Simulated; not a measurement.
Molecule: ethynyl(prop-2-ynyl)silane, C₅H₆Si (charge 0, singlet). 
Geometry from a B3LYP-D3(BJ)/def2-TZVP optimisation:
```
Si
H 1 1.4768
H 1 1.4768 2 110.09
C 1 1.8277 2 109.23 3 -119.93
C 4 1.2060 3 149.52 1 -177.90
H 5 1.0639 3 158.68 1 -178.90
C 1 1.8940 2 109.77 3 120.95
H 7 1.0936 1 108.59 2 61.44
H 7 1.0936 8 106.98 1 -117.03
C 7 1.4491 8 110.92 9 -121.10
C 10 1.2009 9 152.41 7 -174.28
H 11 1.0619 8 161.89 7 178.22
```
Charge 0, spin multiplicity 1.


Property: enthalpy of formation at 298 K (from the atomisation energy, B3LYP-D3(BJ)/def2-TZVP harmonic zero-point and thermal terms from the program, and the atoms' enthalpies of formation in the G2/97 table, which holds older values for B and Si; no spin-orbit terms, and no core term in the frozen-core levels), in eV. Valence correlation only, unless marked. UHF or UKS for open shells. Spin-orbit coupling is left out. Non-relativistic. The coupled-cluster limit lacks core correlation, which all-electron functionals hold. Basis-set limits of correlation are two-point, X^-3; Hartree-Fock from the larger set.

```
level                 program  enthalpy of formation at 298 K (eV)
--------------------  -------  -----------------------------------
HF/aug-cc-pV(D+d)Z    unnamed                                19.18
r2SCAN/def2-TZVPD     unnamed                                 4.48
PBE0/6-31G*           unnamed                                 4.79
PBE0/def2-QZVPP       unnamed                                 4.34
r2SCAN0/def2-TZVPD    unnamed                                 5.33
CAM-B3LYP/def2-TZVPD  unnamed                                 4.65
B2GP-PLYP/def2-TZVPD  unnamed                                 5.05
```

Question: Estimate the value at CCSD(T)/CBS(aug-cc-pV(T+d)Z,aug-cc-pV(Q+d)Z) as computed with an electronic-structure code.

Answer: 4.52 eV, so B2GP-PLYP/def2-TZVPD differs from it by 0.53 eV.
